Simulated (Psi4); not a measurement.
# doublet NH− at 4 levels

Aim: a comparison of 4 runs (UHF/STO-3G, UHF/3-21G, UHSE06/aug-cc-pVTZ, UTPSSh/aug-cc-pVTZ) of doublet NH−. 

The results are computed with Psi4 1.11.

### Step 1. The system as given

NH− has 2 atoms, charge -1, and is taken as a doublet. As SMILES of the parent species, `[NH]`. The bond length is the one measured for the parent species. That shape belongs to the parent species and isn't relaxed for this state.

Bond lengths: N1–H2 1.036 Å.

### Step 2. Energy and gradient at UHF/STO-3G (run 1)

File hn.xyz:

```xyz
2
HN
N      0.000000     0.000000     0.000000
H      0.000000     0.000000     1.036210
```

File run.py:

```python
import numpy as np
from ase.calculators.psi4 import Psi4
from ase.io import read

atoms = read('hn.xyz')
calc = Psi4(atoms=atoms, method='hf', basis='STO-3G', memory='1600MB', num_threads=1, charge=-1, multiplicity=2, label='psi4-calc', reference='uhf')
calc.psi4.set_options({'puream': True, 'e_convergence': 1e-09, 'd_convergence': 1e-08, 'scf_type': 'pk', 'maxiter': 100})
atoms.calc = calc

forces = atoms.get_forces()
print(f'energy: {atoms.get_potential_energy():.6f} eV')
print('forces / eV A^-1')
print(np.round(forces, 5))
```

Run with:

```bash
$ python run.py
```

psi4-calc.dat:

```text
[...]
  Running in c1 symmetry.
[...]
  Nuclear repulsion =    3.574797072687968
[...]
  Multiplicity = 2
[...]
  Nalpha       = 5
  Nbeta        = 4
[...]
    Number of basis functions: 6
[...]
   @UHF iter   1:   -53.88924138718863   -7.05205e-01   4.40169e-02 DIIS/ADIIS
[...]
   @UHF iter   8:   -53.95593729419750   -9.45732e-12   1.33377e-09 DIIS
[...]
   @S^2 Observed:                7.525074230E-01
[...]
  @UHF Final Energy:   -53.95593729419750
   => Energetics <=
    Nuclear Repulsion Energy =              3.5747970726879683
    One-Electron Energy =                 -85.9786389237599877
    Two-Electron Energy =                  28.4479045568745121
    Total Energy =                        -53.9559372941975042
  UHF NO Occupations:
  HONO-2 :    3  A 2.0000000
  HONO-1 :    4  A 1.9987455
  HONO-0 :    5  A 1.0000000
  LUNO+0 :    6  A 0.0012545
[...]
 Multipole Moments:
 ------------------------------------------------------------------------------------
     Multipole            Electronic (a.u.)      Nuclear  (a.u.)        Total (a.u.)
 ------------------------------------------------------------------------------------
 L = 1.  Multiply by 2.5417464519 to convert [e a0] to [Debye]
 Dipole X            :         -0.0000000            0.0000000           -0.0000000
 Dipole Y            :         -0.0000000            0.0000000           -0.0000000
 Dipole Z            :         -0.7703341            0.9063969            0.1360629
 Magnitude           :                                                    0.1360629
[...]
  -Total Gradient:
     Atom            X                  Y                   Z
    ------   -----------------  -----------------  -----------------
       1       -0.000000000000    -0.000000000000     0.062668232436
       2        0.000000000000     0.000000000000    -0.062668232436
[...]
```

The script printed:

```text
energy: -1468.215838 eV
forces / eV A^-1
[[ 0.       0.      -3.22253]
 [-0.      -0.       3.22253]]
```

Wall time 3.9 s (1 thread of Intel Xeon Platinum 8259CL at 2.50GHz (Skylake/Cascade Lake), shared host); peak memory 0.19 GiB.

### Step 3. Energy and forces at UHF/3-21G (run 2)

File hn.dat:

```
memory 1600 MB

molecule system {
  -1 2
  N      0.000000     0.000000     0.000000
  H      0.000000     0.000000     1.036210
  units angstrom
  symmetry c1
  no_reorient
  no_com
}

set {
  basis 3-21G
  reference uhf
  puream true
  e_convergence 1e-09
  d_convergence 1e-08
  scf_type pk
  maxiter 100
}

energy_value, wavefunction = gradient('hf', return_wfn=True)
print_variables()
```

Run with:

```bash
$ psi4 hn.dat hn.out -n 1
```

hn.out:

```text
[...]
  Running in c1 symmetry.
[...]
  Nuclear repulsion =    3.574797072687968
[...]
  Multiplicity = 2
[...]
  Nalpha       = 5
  Nbeta        = 4
[...]
    Number of basis functions: 11
[...]
   @UHF iter   1:   -54.44316417907248   -6.57751e-01   3.61187e-02 DIIS/ADIIS
[...]
   @UHF iter  12:   -54.52441283434784    2.84217e-14   1.37613e-09 DIIS
[...]
   @S^2 Observed:                7.532006693E-01
[...]
    Orbital Energies [Eh]
    ---------------------
    Alpha Occupied:
       1A    -14.999519     2A     -0.643059     3A     -0.097251
       4A     -0.037602     5A      0.032419
    Alpha Virtual:
       6A      0.638263     7A      1.565945     8A      1.744970
       9A      1.804443    10A      1.896610    11A      2.626824
    Beta Occupied:
       1A    -14.975150     2A     -0.523805     3A     -0.056712
       4A      0.072997
[...]
  @UHF Final Energy:   -54.52441283434784
   => Energetics <=
    Nuclear Repulsion Energy =              3.5747970726879683
    One-Electron Energy =                 -84.9707378037489036
    Two-Electron Energy =                  26.8715278967130935
    Total Energy =                        -54.5244128343478422
  UHF NO Occupations:
  HONO-2 :    3  A 1.9999012
  HONO-1 :    4  A 1.9985571
  HONO-0 :    5  A 1.0000000
  LUNO+0 :    6  A 0.0014429
  LUNO+1 :    7  A 0.0000988
[...]
  -Total Gradient:
     Atom            X                  Y                   Z
    ------   -----------------  -----------------  -----------------
       1       -0.000000000000    -0.000000000000     0.038991685527
       2        0.000000000000     0.000000000000    -0.038991685527
[...]
```

Wall time 3.3 s (1 thread of Intel Xeon Platinum 8259CL at 2.50GHz (Skylake/Cascade Lake), shared host); peak memory 0.18 GiB.

Run 3 isn't shown in full; the table further down has it.

### Step 4. A single-point energy at UTPSSh/aug-cc-pVTZ (run 4)

hn.xyz is that of step 2.

File hn.py:

```python
import psi4

psi4.set_memory('1600 MB')
psi4.set_num_threads(1)
psi4.core.set_output_file('run.log', False)

with open('hn.xyz') as f:
    atoms = ''.join(f.readlines()[2:])
m = psi4.geometry('-1 2\n' + atoms + 'symmetry c1\nno_reorient\nno_com')

options = {'basis': 'aug-cc-pVTZ', 'reference': 'uks', 'puream': True, 'e_convergence': 1e-09, 'd_convergence': 1e-08, 'scf_type': 'pk', 'dft_radial_points': 99, 'dft_spherical_points': 590, 'maxiter': 100}
psi4.set_options(options)

e_tot, wfn = psi4.energy('tpssh', return_wfn=True)
psi4.oeprop(wfn, 'WIBERG_LOWDIN_INDICES', 'MAYER_INDICES', 'MULLIKEN_CHARGES')
print(f'tpssh energy: {e_tot:.10f} Eh')
```

Run with:

```bash
$ python hn.py
```

run.log:

```text
[...]
  Running in c1 symmetry.
[...]
  Nuclear repulsion =    3.574797072687968
[...]
  Multiplicity = 2
[...]
  Nalpha       = 5
  Nbeta        = 4
[...]
    Number of basis functions: 69
[...]
   @UKS iter   1:   -54.95293143318323   -2.11046e-01   1.09842e-02 ADIIS/DIIS
[...]
   @UKS iter  12:   -55.25693039430062   -4.93827e-12   3.07832e-09 DIIS
[...]
   @S^2 Observed:                7.575245854E-01
[...]
  @UKS Final Energy:   -55.25693039430062
   => Energetics <=
    Nuclear Repulsion Energy =              3.5747970726879683
    One-Electron Energy =                 -84.4356357773792183
    Two-Electron Energy =                  32.2676939770955471
    DFT Exchange-Correlation Energy =      -6.6637856667049151
    Empirical Dispersion Energy =           0.0000000000000000
    VV10 Nonlocal Energy =                  0.0000000000000000
    Total Energy =                        -55.2569303943006176
  UHF NO Occupations:
  HONO-2 :    3  A 1.9986829
  HONO-1 :    4  A 1.9978871
[...]
 Multipole Moments:
 ------------------------------------------------------------------------------------
     Multipole            Electronic (a.u.)      Nuclear  (a.u.)        Total (a.u.)
 ------------------------------------------------------------------------------------
 L = 1.  Multiply by 2.5417464519 to convert [e a0] to [Debye]
 Dipole X            :         -0.0000000            0.0000000           -0.0000000
 Dipole Y            :         -0.0000000            0.0000000           -0.0000000
 Dipole Z            :         -1.6429782            1.9581531            0.3151749
 Magnitude           :                                                    0.3151749
[...]
```

On the terminal:

```text
tpssh energy: -55.2569303943 Eh
```

Run time: 24 s. Hardware: 1 thread of Intel Xeon Platinum 8259CL at 2.50GHz (Skylake/Cascade Lake), shared host; peak memory 0.85 GiB.

### Step 5. The series

```csv
run,level,integration grid,properties,energy (Eh),HOMO energy (eV),LUMO energy (eV),⟨S²⟩,wall time
1,UHF/STO-3G,–,–,-53.955937,7.36,24.76,0.753,3.9 s
2,UHF/3-21G,–,–,-54.524413,1.99,16.46,0.753,3.3 s
3,UHSE06/aug-cc-pVTZ,99 radial × 590 angular,"(lowdin, dipole, wiberg)",-55.193994,2.29,3.53,0.758,24 s
4,UTPSSh/aug-cc-pVTZ,99 radial × 590 angular,"(wiberg, mayer, mulliken)",-55.256930,2.53,3.62,0.758,24 s
```

### Step 6. Outcome

| quantity | value |
| --- | --- |
| run 4: total energy | -55.25693 Eh |
| run 4: HOMO energy (highest over α and β) | 2.53 eV |
| run 4: LUMO energy (lowest over α and β) | 3.62 eV |
| run 4: ⟨S²⟩ | 0.758 |

Totals of different functionals can't be ranked against each other. In all runs the HOMO lies above zero, from self-interaction, a short basis or an electron that isn't bound. In run 1 the basis is minimal, so the values are rough. All runs together took 55 s, the longest 24 s.
